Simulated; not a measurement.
The input, for the program:

```yaml
crystal:
  periodic: [false, false, false]
  atoms:
    - {symbol: Ge, position_ang: [0.000000, -0.055372, 0.462776]}
    - {symbol: O, position_ang: [0.000000, 0.165664, -2.176986]}
    - {symbol: H, position_ang: [0.000000, 1.360858, 1.204861]}
basis:
  gaussian: {orbitals: cc-pVDZ}
magnetization: {spin_polarized: false, initial_magnetization: 1}
correlation: {method: bccd_t, electrons: outside_noble_gas}
```

```sh
$ dft run in.yaml --threads 1 --pin off --events-out ev --progress --plain --max-ram 2393MiB
```

The program prints:

```
501 factors; integrals over basis functions are off by at most 1.2e-3 eV
mean field evaluation 1: about -58500.4006 eV, gradient 6.4e1 eV
mean field evaluation 2: about -58500.4061 eV, gradient 6.4e1 eV
mean field evaluation 4: about -58509.4233 eV, gradient 4.1e1 eV
mean field evaluation 8: about -58519.9399 eV, gradient 1.8e0 eV
mean field evaluation 16: about -58520.7598 eV, gradient 2.0e0 eV
mean field evaluation 32: about -58518.8174 eV, gradient 9.0e-1 eV
mean field evaluation 64: about -58521.0450 eV, gradient 2.5e-1 eV
mean field evaluation 96: about -58519.4311 eV, gradient 6.0e0 eV
mean field evaluation 128: about -58521.0505 eV, gradient 3.8e-1 eV
mean field evaluation 160: about -58517.2666 eV, gradient 2.2e1 eV
...
cycle  12  -7.34857932 eV  change   -3.3e-4 eV  update   4.1e-4
cycle  13  -7.34807138 eV  change    5.1e-4 eV  update   2.4e-4
cycle  14  -7.34841036 eV  change   -3.4e-4 eV  update   1.7e-4
cycle  15  -7.34845795 eV  change   -4.8e-5 eV  update   9.3e-5
cycle  16  -7.34848901 eV  change   -3.1e-5 eV  update   6.3e-5
cycle  17  -7.34849930 eV  change   -1.0e-5 eV  update   4.0e-5
cycle  18  -7.34852846 eV  change   -2.9e-5 eV  update   2.8e-5
cycle  19  -7.34852608 eV  change    2.4e-6 eV  update   2.1e-5
cycle  20  -7.34854744 eV  change   -2.1e-5 eV  update   1.6e-5
cycle  21  -7.34855355 eV  change   -6.1e-6 eV  update   1.2e-5
perturbative correction -0.28363226 eV, -0.0104232935 hartree
WARN: the results are in doubt because among natural orbitals full CI differs from the method by -0.092 eV
Total energy: -58528.69781073 eV, -2150.8899723680 hartree
In doubt: among natural orbitals full CI differs from the method by -0.092 eV
```

Ran on 1 thread of Arm Neoverse V2, shared host: 24 s wall, 0.12 GiB peak host memory.
